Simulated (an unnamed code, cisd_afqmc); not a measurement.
System: C₂H₂, charge 0, singlet. C2H2 (SMILES C#C).
B3LYP-D3(BJ)/def2-TZVP minimum from the unnamed code:
```xyz
4

C      0.0000     0.0000    -0.5984
C      0.0000     0.0000     0.5984
H      0.0000     0.0000     1.6611
H      0.0000     0.0000    -1.6611
```

Atomisation energy term by term, kcal/mol (programs: unnamed code, cisd_afqmc). Open shells are spin-unrestricted; no spin-orbit coupling. Cores are frozen in correlated methods. Rows without X2C or -DK are non-relativistic. The Monte Carlo rows (phaseless AFQMC, CISD trial, step 0.005/hartree) carry one-sigma bars that omit the constraint's bias. Outlying blocks are dropped, and bars are widened where a walk drifts. Over all cases where full CI ran beside it in this data, AFQMC minus full CI had a median of +0.1 mEh and passed +0.4 mEh in a tenth of the cases. CBS(X,Y): correlation extrapolated as X^-3, Hartree-Fock from the larger set (Q,5: extrapolated as (X+1)exp(-9√X)). A bracket is a step between two methods taken in the basis named. '+ core + X2C': CCSD(T) terms for core correlation (cc-pwCVTZ) and scalar relativity (cc-pVTZ-DK). For partners of very few electrons the exact lower level stands in for a higher one.

```json
[
 {"term": "Hartree-Fock", "basis": "CBS(cc-pVQZ,cc-pV5Z)", "kcal/mol": "294.15"},
 {"term": "CCSD correlation", "basis": "CBS(cc-pVQZ,cc-pV5Z)", "kcal/mol": "100.41"},
 {"term": "(T)", "basis": "CBS(cc-pVQZ,cc-pV5Z)", "kcal/mol": "8.34"},
 {"term": "CCSDT(Q) - CCSD(T)", "basis": "cc-pVTZ", "kcal/mol": "0.15"},
 {"term": "CCSDTQ - CCSDT(Q)", "basis": "cc-pVDZ", "kcal/mol": "-0.08"},
 {"term": "core correlation", "basis": "cc-pwCVTZ", "kcal/mol": "2.33"},
 {"term": "scalar relativity", "basis": "X2C, cc-pVTZ-DK", "kcal/mol": "-0.27"},
 {"term": "minus zero-point energy", "basis": "B3LYP-D3(BJ)/def2-TZVP, harmonic", "kcal/mol": "-16.83"},
 {"term": "sum: D0", "basis": "", "kcal/mol": "388.2"}
]
```

The step beyond CCSD(T) by other levels: CCSDTQ in cc-pVDZ 0.38; AFQMC/CISD in cc-pVDZ 0.34 ± 0.28; CCSDT(Q) in cc-pVDZ 0.46; AFQMC/CISD in cc-pVTZ 0.21 ± 0.26 kcal/mol.
